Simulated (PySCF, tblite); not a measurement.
Isomers of C6H8. All values are computed: GFN2-xTB (tblite) harmonic vibrations without scaling, gas phase. Errors from tens to a few hundred cm⁻¹ against measured bands are possible. One conformer each.

Electronic energies: PBE0/pcSseg-1 single points on the GFN2-xTB geometries (PySCF, gas phase).

| SMILES | electronic energy, lowest = 0 (kJ/mol) |
| --- | --- |
| CC1=CCC=C1 | 0.0 |
| CC=C=C=CC | 162.7 |
| C1=CC1C1CC1 | 252.2 |

Problem. How do GFN2-xTB zero-point energies change the relative energies?

Solution. 
```tsv
SMILES	ZPE (kJ/mol)	of it from modes above 1550 cm⁻¹	electronic (kJ/mol)	with ZPE, lowest = 0 (kJ/mol)	lowest mode (cm⁻¹)	rings
CC1=CCC=C1	309.8	165.2	0.0	0.0	106	1
CC=C=C=CC	300.6	167.6	162.7	153.4	102	0
C1=CC1C1CC1	307.3	159.0	252.2	249.6	59	2
```

The zero-point energies span 9.2 kJ/mol, from `CC=C=C=CC` to `CC1=CCC=C1`. The order is unchanged.

Problem. And how do the electronic energies of GFN2-xTB itself compare?

Solution. `CC1=CCC=C1` 0.0; `CC=C=C=CC` 170.0; `C1=CC1C1CC1` 234.0 kJ/mol, lowest = 0. Against the energies above, taken from the same isomer `CC1=CCC=C1`, the largest difference is 18.2 kJ/mol.

Problem. What do entropy and thermal enthalpy add at 298.15 K and 1 bar (rigid rotor, harmonic oscillator, one conformer each)?

Solution. 
```json
{"SMILES": "CC1=CCC=C1", "point group": "Cs", "symmetry number": "1", "S (J/(mol K))": "316.5", "H − H(0) (kJ/mol)": "17.95", "ZPE + H − H(0) − TS (kJ/mol)": "233.4"}
{"SMILES": "CC=C=C=CC", "point group": "C2h", "symmetry number": "2", "S (J/(mol K))": "352.7", "H − H(0) (kJ/mol)": "23.29", "ZPE + H − H(0) − TS (kJ/mol)": "218.7"}
{"SMILES": "C1=CC1C1CC1", "point group": "Cs", "symmetry number": "1", "S (J/(mol K))": "323.5", "H − H(0) (kJ/mol)": "18.41", "ZPE + H − H(0) − TS (kJ/mol)": "229.2"}
```

Wall times with 14 atoms in the input, where recorded: PBE0/pcSseg-1 NMR shielding in PySCF (3 runs), 12 to 19 s each. They ran on one thread of Arm Neoverse V1 (where recorded). Some hosts were shared with other jobs, which can slow a run.
